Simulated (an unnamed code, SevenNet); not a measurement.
# Chalcopyrite CdSnP₂: volume per atom by level of theory

No measured value is used here.

| level (code) | value (Å³/atom) |
|---|---|
| SevenNet-l3i5 (SevenNet) | 26.25 |
| LDA (unnamed code) | 24.37 |
| BLYP (unnamed code) | 27.84 |
| PBE (unnamed code) | 26.19 |
| PBEsol-D3(BJ) (unnamed code) | 24.32 |
| r²SCAN-D4 (unnamed code) | 25.24 |
| r²SCAN+rVV10 (unnamed code) | 25.22 |

SevenNet-l3i5, LDA, BLYP, PBE, PBEsol-D3(BJ), r²SCAN-D4, r²SCAN+rVV10: the relaxation could not lower the start's symmetry, so the cell can be a saddle point above a distorted one. Cutoffs differ between the levels. The unnamed code's density-functional and Hartree–Fock values are scalar-relativistic unless marked +SOC, with PAW data made under PBE.

Machine-learned potentials (SevenNet-l3i5) are trained on DFT data, which may include these solids.

The unnamed code is a first-principles code.
